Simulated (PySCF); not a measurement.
Molecule: 1-Fluoropropane (CCCF, C3H7F).

Cartesian coordinates in Å; atom numbers follow the order of the lines, from 1:
```xyz
11

C    -1.268   -0.220   -0.045
C    -0.006    0.618    0.076
C     1.259   -0.209    0.048
F     1.344   -0.916   -1.129
H    -1.362   -0.927    0.795
H    -2.170    0.410   -0.055
H    -1.252   -0.807   -0.974
H     0.041    1.353   -0.745
H    -0.010    1.200    1.013
H     1.273   -0.934    0.882
H     2.154    0.431    0.133
```

Geometry PBE0-D3(BJ)/def2-SVP throughout; GIAO in PySCF 2.14.0 with density-fitted response routines, gas phase, one conformer, non-relativistic; equivalent atoms averaged; functional PBE0.

For orientation, 6-311+G(2d,p) gives these absolute shieldings σ: C3 102.9, C2 159.2, C1 175.6, F4 421.2, H10/H11 27.17, H8/H9 29.95, H5/H6/H7 30.49 ppm.

A run gave: C3 115.8, C2 169.0, C1 184.0, F4 427.0, H10/H11 27.05, H8/H9 29.90, H5/H6/H7 30.31 ppm (absolute shieldings σ).

Task: Which basis set was used in that run?
A. pcSseg-0
B. cc-pVDZ
C. def2-SVP
D. 6-31G

Result: B. C3 tells them apart best: cc-pVDZ gives 115.8, def2-SVP gives 113.7, pcSseg-0 gives 106.1, 6-31G gives 119.9 ppm.

Wall times with 11 atoms in the input: PBE0/pcSseg-0 NMR shielding, 1.6 s; PBE0/cc-pVDZ NMR shielding, 3 s; PBE0/6-31G NMR shielding, 4.1 s; PBE0/def2-SVP NMR shielding, 7 s; PBE0/6-311+G(2d,p) NMR shielding, 17 s. They ran on one thread of AMD EPYC 9R45 or Intel Xeon Platinum 8488C. Each time covers all that its run computed. The hosts were shared, so the times are rough.
